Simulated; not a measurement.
How the smallest direct gap on the k points sampled of 2H WS2 moves with the method

No measured value is used here.

| level (code) | value (eV) | cell (Å³/atom) |
|---|---|---|
| LDA+SOC | 1.61 | 17.68 |
| PBE+SOC | 1.64 | 17.68 |
| revPBE | 1.76 | 26.26 |
| RPBE | 1.83 | 17.68 |
| PBE-D4 | 1.83 | 17.53 |
| PBEsol-D3(BJ) | 1.92 | 16.49 |
| r²SCAN+SOC | 1.76 | 17.68 |
| r²SCAN-D4 | 1.89 | 18.22 |
| dielectric-dependent PBE hybrid | 2.22 | 17.68 |
| PBE0+SOC | 2.74 | 17.68 |
| r²SCAN0 | 3.02 | 17.68 |
| Hartree–Fock | 6.35 | 17.68 |

At these levels the smallest gap is indirect and lower: LDA+SOC 0.85, PBE+SOC 0.93, revPBE 1.71, RPBE 1.02, PBE-D4 0.91, PBEsol-D3(BJ) 0.65, r²SCAN+SOC 1.04, r²SCAN-D4 1.18, dielectric-dependent PBE hybrid 1.38, PBE0+SOC 2.10, r²SCAN0 2.23, Hartree–Fock 6.01 eV. Computed values are for a static lattice. Spin–orbit coupling is included only where a level's name says +SOC; with heavier elements it mostly lowers gaps and can invert bands. The crystal itself was run without spin with revPBE, RPBE, PBE-D4, PBEsol-D3(BJ), r²SCAN-D4, dielectric-dependent PBE hybrid, r²SCAN0, Hartree–Fock; a magnetic state was not tried in these runs. The dielectric-dependent PBE hybrid took an exact-exchange fraction of 0.089 (1/ε∞ as computed). revPBE: the layers are barely bound and drift far apart (26.26 against 17.68 Å³/atom at the measured cell), so its indirect gap isn't comparable with those of the other levels. revPBE: the cell comes from a level without a dispersion term, which matters for the spacing of layers, chains or molecules. Values are at the measured cell; revPBE at the level's own relaxed cell; PBE-D4 at the level's own relaxed cell; PBEsol-D3(BJ) at the level's own equilibrium cell; r²SCAN-D4 at the level's own relaxed cell. Cutoffs and k meshes differ between the levels. The program's density-functional and Hartree–Fock values are scalar-relativistic unless marked +SOC, with PAW data made under PBE.

The program is a code for electronic structure.
